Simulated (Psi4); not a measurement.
# wB97X-V/def2-TZVPPD run of BH3 (SMILES [H]B([H])[H])

Aim: the vertical singlet–triplet gap of BH3 at wB97X-V/def2-TZVPPD, from 2 runs. The job is set up through a Python script.

The calculation is run with Psi4 1.11.

**1. Starting point**

BH3 has 4 atoms, charge 0, and is taken as a singlet. As SMILES, `[H]B([H])[H]`. The coordinates come from a GFN2-xTB relaxation.

Bond lengths: B1–H2 1.164 Å, B1–H3 1.165 Å, B1–H4 1.165 Å. Angles: H2–B1–H3 120.0°, H2–B1–H4 120.0°, H3–B1–H4 120.0°.

**2. A single-point energy at wB97X-V/def2-TZVPPD**

The input, run.py:

```python
import psi4

psi4.set_memory(1600000000)
psi4.set_num_threads(1)
psi4.core.set_output_file('bh3.out', False)

molecule = psi4.geometry("""
0 1
B
H 1 1.164325
H 1 1.164506 2 119.99004
H 1 1.16484 2 119.99968 3 -179.68184
units angstrom
symmetry c1
no_reorient
no_com
""")

psi4.set_options({
    'basis': 'def2-TZVPPD',
    'puream': True,
    'e_convergence': 1e-09,
    'd_convergence': 1e-08,
    'scf_type': 'pk',
    'dft_radial_points': 99,
    'dft_spherical_points': 590,
})

result, w = psi4.energy('wb97x-v', return_wfn=True)
print(f'wb97x-v energy: {result:.10f} Eh')
```

The run is started by

```sh
$ python run.py
```

bh3.out:

```text
[...]
  Running in c1 symmetry.
[...]
  Nuclear repulsion =    7.603081197506819
[...]
  Multiplicity = 1
[...]
  Nalpha       = 4
  Nbeta        = 4
[...]
    Number of basis functions: 88
[...]
   @RKS iter   1:   -26.59186691546493   -6.57276e-01   1.67109e-03 ADIIS/DIIS
[...]
   @RKS iter   8:   -26.60465701598499   -1.97176e-12   8.44421e-10 DIIS
[...]
    Orbital Energies [Eh]
    ---------------------
    Doubly Occupied:
       1A     -6.853549     2A     -0.641156     3A     -0.462677
       4A     -0.462645
[...]
  @RKS Final Energy:   -26.60465701598499
   => Energetics <=
    Nuclear Repulsion Energy =              7.6030811975068193
    One-Electron Energy =                 -49.4176195468857742
    Two-Electron Energy =                  18.5169846752033642
    DFT Exchange-Correlation Energy =      -3.3409747541029318
    Empirical Dispersion Energy =           0.0000000000000000
    VV10 Nonlocal Energy =                  0.0338714122935332
    Total Energy =                        -26.6046570159849907
[...]
 Multipole Moments:
 ------------------------------------------------------------------------------------
     Multipole            Electronic (a.u.)      Nuclear  (a.u.)        Total (a.u.)
 ------------------------------------------------------------------------------------
 L = 1.  Multiply by 2.5417464519 to convert [e a0] to [Debye]
 Dipole X            :          0.0061234           -0.0045036            0.0016197
 Dipole Y            :          0.0002680           -0.0001413            0.0001267
 Dipole Z            :          0.0002835           -0.0001343            0.0001492
 Magnitude           :                                                    0.0016315
[...]
```

The script printed:

```text
Memory set to   1.490 GiB by Python driver.
  Threads set to 1 by Python driver.
wb97x-v energy: -26.6046570160 Eh
```

Wall time 32 s (1 thread of Intel Xeon Platinum 8375C at 2.90GHz (Ice Lake), shared host); peak memory 0.96 GiB.

**3. The triplet, same level**

The input, job.py:

```python
import psi4

psi4.set_memory('1600 MB')
psi4.set_num_threads(1)
psi4.set_output_file('bh3.out', False)

molecule = psi4.geometry("""
0 3
B      0.000060     0.000030    -0.001400
H      1.163870    -0.030320     0.015280
H     -0.555340     1.023410    -0.018650
H     -0.608600    -0.993120     0.004770
symmetry c1
no_reorient
no_com
""")

options = {'basis': 'def2-TZVPPD', 'reference': 'uks', 'puream': True, 'e_convergence': 1e-09, 'd_convergence': 1e-08, 'scf_type': 'pk', 'dft_radial_points': 99, 'dft_spherical_points': 590, 'maxiter': 200}
psi4.set_options(options)

E = psi4.energy("wb97x-v", molecule=molecule)
print(f'wb97x-v energy: {E:.10f} Eh')
```

The run is started by

```sh
$ python job.py
```

bh3.out:

```text
[...]
  Running in c1 symmetry.
[...]
  Nuclear repulsion =    7.603081907704702
[...]
  Multiplicity = 3
[...]
  Nalpha       = 5
  Nbeta        = 3
[...]
    Number of basis functions: 88
[...]
   @UKS iter   1:   -26.37060842114665   -4.36018e-01   2.32730e-03 DIIS/ADIIS
[...]
   @UKS iter  16:   -26.39961778070592   -1.57186e-10   9.25332e-09 DIIS
[...]
   @S^2 Observed:                2.004026749E+00
[...]
    Orbital Energies [Eh]
    ---------------------
    Alpha Occupied:
       1A     -6.847678     2A     -0.714963     3A     -0.547015
       4A     -0.486650     5A     -0.268557
    Alpha Virtual:
       6A      0.044756     7A      0.120541     8A      0.125920
       9A      0.136313    10A      0.141961    11A      0.152905
      12A      0.163608    13A      0.167320    14A      0.195025
      15A      0.205198    16A      0.278889    17A      0.291870
      18A      0.300720    19A      0.337306    20A      0.341589
      21A      0.358669    22A      0.360583    23A      0.364671
      24A      0.387097    25A      0.416722    26A      0.436839
[...]
  @UKS Final Energy:   -26.39961778070592
   => Energetics <=
    Nuclear Repulsion Energy =              7.6030819077047020
    One-Electron Energy =                 -49.1179089156364910
    Two-Electron Energy =                  18.3703382580738221
    DFT Exchange-Correlation Energy =      -3.2885223624481870
    Empirical Dispersion Energy =           0.0000000000000000
    VV10 Nonlocal Energy =                  0.0333933316002353
    Total Energy =                        -26.3996177807059169
[...]
 Multipole Moments:
 ------------------------------------------------------------------------------------
     Multipole            Electronic (a.u.)      Nuclear  (a.u.)        Total (a.u.)
 ------------------------------------------------------------------------------------
 L = 1.  Multiply by 2.5417464519 to convert [e a0] to [Debye]
 Dipole X            :         -0.1763905            0.0004346           -0.1759559
 Dipole Y            :         -0.2871637            0.0002268           -0.2869369
 Dipole Z            :          0.0142726           -0.0105825            0.0036901
 Magnitude           :                                                    0.3366109
[...]
```

On the terminal:

```text
Memory set to   1.490 GiB by Python driver.
  Threads set to 1 by Python driver.
wb97x-v energy: -26.3996177807 Eh
```

It took 62 s on 1 thread of Intel Xeon Platinum 8375C at 2.90GHz (Ice Lake), shared host; peak memory 0.96 GiB.

**4. Results**

At wB97X-V/def2-TZVPPD:

```
                                        quantity         value
                           singlet: total energy  -26.60466 Eh
                          singlet: dipole moment        0.00 D
                            singlet: HOMO energy     -12.59 eV
                            singlet: LUMO energy       0.32 eV
                          singlet: HOMO–LUMO gap      12.91 eV
                           triplet: total energy  -26.39962 Eh
                          triplet: dipole moment        0.86 D
     triplet: HOMO energy (highest over α and β)      -7.31 eV
      triplet: LUMO energy (lowest over α and β)      -5.35 eV
                                   triplet: ⟨S²⟩         2.004
vertical energy of the triplet above the singlet      5.579 eV
```

In words: At this shape the triplet lies 5.58 eV (538 kJ/mol) above the singlet.
